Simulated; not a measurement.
# Structure relaxation of SrGe2Rh2

These are results of an electronic-structure code, DFT PBE, scalar-relativistic, plane waves, PAW, not measurements. Cutoff 420 eV, Γ-centred k mesh, Gaussian smearing, no spin polarisation in the final step.

This is the end of a relaxation of cell and atoms.

```xyz
10
Lattice="7.7479 0.0000 0.0000 0.0000 7.7479 0.0000 0.0000 0.0000 2.9649" Properties=species:S:1:pos:R:3 pbc="T T T"
Sr    0.0000    0.0000    0.0000
Sr    3.8740    3.8740    0.0000
Ge    1.1726    5.0466    1.4825
Ge    2.7013    1.1726    1.4825
Ge    6.5753    2.7013    1.4825
Ge    5.0466    6.5753    1.4825
Rh    2.8357    6.7097    0.0000
Rh    1.0382    2.8357    0.0000
Rh    4.9122    1.0382    0.0000
Rh    6.7097    4.9122    0.0000
```

Formation energies are uncorrected and refer to the elements' standard structures at the same level.

Q: What space group does it have?

A: P4/mbm (No. 127). Conventional cell: a = 7.748 Å, c = 2.965 Å. Around Sr lie 2 Sr at 2.96 Å, 4 Rh at 3.02 Å and 8 Ge at 3.30 Å; Ge is coordinated by 6 Rh at 2.67–2.78 Å, 2 Ge at 2.96 Å, 4 Sr at 3.30 Å and 1 Ge at 3.32 Å; around Rh lie 6 Ge at 2.67–2.78 Å, 3 Rh at 2.94–2.96 Å and 2 Sr at 3.02 Å.

Q: What is its formation energy per atom?

A: -0.34 eV/atom.

Q: Is it a metal?

A: Yes, bands cross the Fermi level on the 6×6×12 mesh.

The final run used a 6×6×12 mesh on its 10-atom cell and 0.10 eV smearing. The k mesh leaves about 4 meV/atom of noise in metals. The cell came from a trial start, so SrGe2Rh2 may not exist in this structure.

Cost: 4 runs of about 14 core-minutes in all, on Arm Neoverse V1 (shared hosts).